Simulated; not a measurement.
The input, for the program:

```yaml
crystal:
  periodic: [false, false, false]
  atoms:
    - {symbol: B, position_ang: [0.000000, 0.000000, 0.944518]}
    - {symbol: B, position_ang: [0.000000, 0.000000, -1.228482]}
    - {symbol: H, position_ang: [0.000000, 1.047868, 1.522880]}
    - {symbol: H, position_ang: [0.000000, -1.047868, 1.522880]}
basis:
  gaussian: {orbitals: def2-SVP}
magnetization: {spin_polarized: false, initial_magnetization: 3}
correlation: {method: sc_nevpt2, electrons: outside_noble_gas, active_space: {window: {electrons: 4, orbitals: 6}, states: [{multiplicity: 3, weights: [0.5, 1]}, {multiplicity: 5, weights: [1]}], root: 0}}
```

```sh
$ dft run in.yaml --threads 1 --pin off --events-out ev --progress --plain --max-ram 2393MiB
```

(1) How does this run end?

## Answers

(1) Refused. The input was made wrong on purpose (multiplicity of wrong parity), so the run isn't a sound calculation of what was asked.
```
Error: a molecule whose nuclei and cores have a total charge of 12 cannot have a net charge of 0 together with 3 unpaired electrons
```

Run time: the run behind this (4 atoms in its input) lasted 0.03 s of wall time on one thread of Arm Neoverse V1. The host was shared, and the program was a development build.
